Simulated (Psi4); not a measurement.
# C4H5N (3-butenenitrile) at BHLYP/def2-SVP

What is the energy change on altering one bond length of C4H5N (3-butenenitrile) at BHLYP/def2-SVP? 

The results are computed with Psi4 1.11.

## (1) Starting point

C4H5N: 10 atoms, total charge 0, spin state singlet. As SMILES, `C=CCC#N`. The shape is that of a PBE0-D4/def2-TZVP optimisation. This is one conformer, not always the lowest.

Bond lengths: C1–C2 1.322 Å, C2–C3 1.502 Å, C3–C4 1.453 Å, C4–N5 1.149 Å, C1–H6 1.085 Å, C1–H7 1.083 Å, C2–H8 1.086 Å, C3–H9 1.096 Å, C3–H10 1.096 Å. Some angles: C1–C2–C3 125.6°, C2–C3–C4 113.9°, C3–C4–N5 179.2°, C1–C2–H8 120.3°, C3–C2–H8 114.1°, C2–C1–H6 121.8°, C2–C1–H7 120.8°, C2–C3–H9 110.1°, C2–C3–H10 110.1°, C4–C3–H9 108.3°.

## (2) Energy and forces at BHLYP/def2-SVP

Input file input.json:

```json
{
  "schema_name": "qcschema_input",
  "schema_version": 1,
  "molecule": {
    "schema_name": "qcschema_molecule",
    "schema_version": 2,
    "symbols": ["C", "C", "C", "C", "N", "H", "H", "H", "H", "H"],
    "geometry": [-2.13501258, -1.30069849, -1.37269706, -0.62644421, -1.39216124, 0.61737352, 1.35965795, 0.52666667, 1.27462027, 1.53370172, 2.60253082, -0.51419448, 1.65143166, 4.23090782, -1.94585099, -2.03882552, 0.23300323, -2.73046528, -3.52055977, -2.76939364, -1.70604475, -0.76155963, -2.95024043, 1.94736277, 0.99097238, 1.31713911, 3.15319701, 3.21631386, -0.38323646, 1.39612966],
    "molecular_charge": 0,
    "molecular_multiplicity": 1,
    "fix_symmetry": "c1"
  },
  "driver": "gradient",
  "model": {
    "method": "bhhlyp",
    "basis": "def2-SVP"
  },
  "keywords": {
    "puream": true,
    "e_convergence": 1e-09,
    "d_convergence": 1e-08,
    "scf_type": "pk",
    "dft_radial_points": 99,
    "dft_spherical_points": 590,
    "scf_properties": ["QUADRUPOLE", "WIBERG_LOWDIN_INDICES", "MAYER_INDICES"]
  }
}
```

Run with:

```
$ psi4 --qcschema input.json -n 1 --memory 1600MB
```

stdout:

```text
[...]
  Running in c1 symmetry.
[...]
  Nuclear repulsion =  143.411191704418968
[...]
  Multiplicity = 1
[...]
  Nalpha       = 18
  Nbeta        = 18
[...]
    Number of basis functions: 95
[...]
   @RKS iter   1:  -209.65229586417121   -6.48743e-01   6.36125e-03 ADIIS/DIIS
[...]
   @RKS iter  12:  -209.85455308279867   -3.43903e-12   4.88857e-09 DIIS
[...]
    Orbital Energies [Eh]
    ---------------------
    Doubly Occupied:
       1A    -14.809885     2A    -10.652693     3A    -10.638144
       4A    -10.622467     5A    -10.605580     6A     -1.029383
       7A     -0.936178     8A     -0.836149     9A     -0.680576
      10A     -0.592423    11A     -0.559330    12A     -0.547054
      13A     -0.498676    14A     -0.448552    15A     -0.436396
      16A     -0.395006    17A     -0.394768    18A     -0.331992
[...]
  @RKS Final Energy:  -209.85455308279867
   => Energetics <=
    Nuclear Repulsion Energy =            143.4111917044189681
    One-Electron Energy =                -565.1774753583872553
    Two-Electron Energy =                 227.6416488901361106
    DFT Exchange-Correlation Energy =     -15.7299183189665044
    Empirical Dispersion Energy =           0.0000000000000000
    VV10 Nonlocal Energy =                  0.0000000000000000
    Total Energy =                       -209.8545530827986738
[...]
 Multipole Moments:
 ------------------------------------------------------------------------------------
     Multipole            Electronic (a.u.)      Nuclear  (a.u.)        Total (a.u.)
 ------------------------------------------------------------------------------------
 L = 1.  Multiply by 2.5417464519 to convert [e a0] to [Debye]
 Dipole X            :          1.7684950           -1.8859155           -0.1174205
 Dipole Y            :          3.3540275           -4.4796269           -1.1255994
 Dipole Z            :         -1.0112642            1.9534815            0.9422173
 Magnitude           :                                                    1.4725947
 L = 2.  Multiply by 1.3450342976 to convert [e a0^2] to [Debye ang]
 Quadrupole XX       :       -121.4068953           99.6454892          -21.7614060
 Quadrupole XY       :       -103.8627767          103.0063282           -0.8564485
[...]
  -Total Gradient:
     Atom            X                  Y                   Z
    ------   -----------------  -----------------  -----------------
       1        0.000130247767     0.000591089111    -0.000283166735
       2        0.000094761169    -0.000106246519     0.000219891249
       3       -0.000334449420     0.002447969180    -0.002878775705
       4       -0.001842253289    -0.013563660891     0.010987875511
       5        0.000596928597     0.009484960908    -0.008545709285
       6        0.000234061610    -0.000168646371     0.000410448724
       7        0.000799197544     0.000755079157     0.000252950337
       8        0.000342989793     0.000631475133    -0.000207697264
       9       -0.000145447128     0.000057208077     0.000110797084
      10        0.000125358288    -0.000128363123    -0.000065702725
[...]
```

Run time: 50 s. Hardware: 1 thread of Intel Xeon Platinum 8259CL at 2.50GHz (Skylake/Cascade Lake), shared host; peak memory 0.82 GiB.

## (3) The distorted shape: the energy at BHLYP/def2-SVP

Input file job.json:

```json
{
 "schema_name": "qcschema_input",
 "schema_version": 1,
 "molecule": {
  "schema_name": "qcschema_molecule",
  "schema_version": 2,
  "symbols": ["C", "C", "C", "C", "N", "H", "H", "H", "H", "H"],
  "geometry": [-2.16387058, -1.76083546, -0.96534391, -0.65530222, -1.85229821, 1.02472667, 1.33079994, 0.0665297, 1.68197341, 1.50484372, 2.14239385, -0.10684134, 1.62257365, 3.77077085, -1.53849785, -2.03882552, 0.23300323, -2.73046528, -3.54941778, -3.22953061, -1.2986916, -0.79041764, -3.4103774, 2.35471591, 0.96211437, 0.85700214, 3.56055015, 3.18745586, -0.84337343, 1.8034828],
  "molecular_charge": 0,
  "molecular_multiplicity": 1,
  "fix_symmetry": "c1"
 },
 "driver": "energy",
 "model": {
  "method": "bhhlyp",
  "basis": "def2-SVP"
 },
 "keywords": {
  "puream": true,
  "e_convergence": 1e-09,
  "d_convergence": 1e-08,
  "scf_type": "pk",
  "dft_radial_points": 99,
  "dft_spherical_points": 590,
  "scf_properties": ["QUADRUPOLE", "LOWDIN_CHARGES", "MAYER_INDICES"]
 }
}
```

Run with:

```
$ psi4 --qcschema job.json -n 1 --memory 1600MB
```

stdout:

```text
[...]
  Running in c1 symmetry.
[...]
  Nuclear repulsion =  142.502457293648035
[...]
  Multiplicity = 1
[...]
  Nalpha       = 18
  Nbeta        = 18
[...]
    Number of basis functions: 95
[...]
   @RKS iter   1:  -209.60684744688177   -7.18843e-01   6.35209e-03 DIIS/ADIIS
[...]
   @RKS iter  12:  -209.81326296989243   -5.40012e-12   6.00954e-09 DIIS
[...]
    Orbital Energies [Eh]
    ---------------------
    Doubly Occupied:
       1A    -14.809331     2A    -10.653236     3A    -10.638251
       4A    -10.630354     5A    -10.624679     6A     -1.029040
       7A     -0.935203     8A     -0.832087     9A     -0.668748
      10A     -0.592302    11A     -0.547294    12A     -0.539539
      13A     -0.498003    14A     -0.441661    15A     -0.409540
      16A     -0.394805    17A     -0.392605    18A     -0.333411
[...]
  @RKS Final Energy:  -209.81326296989243
   => Energetics <=
    Nuclear Repulsion Energy =            142.5024572936480354
    One-Electron Energy =                -563.4014284420322838
    Two-Electron Energy =                 226.7677210249707684
    DFT Exchange-Correlation Energy =     -15.6820128464789406
    Empirical Dispersion Energy =           0.0000000000000000
    VV10 Nonlocal Energy =                  0.0000000000000000
    Total Energy =                       -209.8132629698924347
[...]
 Multipole Moments:
 ------------------------------------------------------------------------------------
     Multipole            Electronic (a.u.)      Nuclear  (a.u.)        Total (a.u.)
 ------------------------------------------------------------------------------------
 L = 1.  Multiply by 2.5417464519 to convert [e a0] to [Debye]
 Dipole X            :          1.7627056           -1.8726748           -0.1099692
 Dipole Y            :          3.1245508           -4.2685055           -1.1439547
 Dipole Z            :         -0.7973434            1.7665785            0.9692351
 Magnitude           :                                                    1.5033770
 L = 2.  Multiply by 1.3450342976 to convert [e a0^2] to [Debye ang]
 Quadrupole XX       :       -121.5151985           99.5108301          -22.0043684
 Quadrupole XY       :       -102.6950856          101.9221481           -0.7729375
[...]
```

The result, in JSON:

```text
{
 "driver": "energy",
 "model": {
  "method": "bhhlyp",
  "basis": "def2-SVP"
 },
 "success": true,
 "return_result": -209.81326296989243,
 "properties": {
  "calcinfo_nbasis": 95,
  "calcinfo_nmo": 95,
  "calcinfo_nalpha": 18,
  "calcinfo_nbeta": 18,
  "calcinfo_natom": 10,
  "nuclear_repulsion_energy": 142.50245729364804,
  "return_energy": -209.81326296989243,
  "scf_one_electron_energy": -563.4014284420323,
  "scf_two_electron_energy": 226.76772102497077,
  "scf_xc_energy": -15.68201284647894,
  "scf_dipole_moment": [-0.1099691877045259, -1.1439547090324358, 0.9692351477010435],
  "scf_total_energy": -209.81326296989243,
  "scf_iterations": 12
 }
}
```

Run time: 32 s. Hardware: 1 thread of Intel Xeon Platinum 8259CL at 2.50GHz (Skylake/Cascade Lake), shared host; peak memory 0.82 GiB.

## (4) Summary of results

Level: BHLYP/def2-SVP.

```
                                                         quantity          value
                                        first shape: total energy  -209.85455 Eh
                                       first shape: dipole moment         3.74 D
                                         first shape: HOMO energy       -9.03 eV
                                         first shape: LUMO energy        1.27 eV
                                       first shape: HOMO–LUMO gap       10.31 eV
                            first shape: largest force on an atom     0.903 eV/Å
                                    distorted shape: total energy  -209.81326 Eh
                                   distorted shape: dipole moment         3.82 D
                                     distorted shape: HOMO energy       -9.07 eV
                                     distorted shape: LUMO energy        1.29 eV
                                   distorted shape: HOMO–LUMO gap       10.36 eV
energy change with the C1–H6 bond stretched from 1.085 to 1.411 Å       1.124 eV
```

With the C1–H6 bond stretched from 1.085 to 1.411 Å the energy rises by 1.12 eV (108 kJ/mol). The first shape isn't relaxed at this level, so the change isn't measured from a minimum. The largest force (first shape) is 0.90 eV/Å: the shape isn't a stationary point for this species at this level.
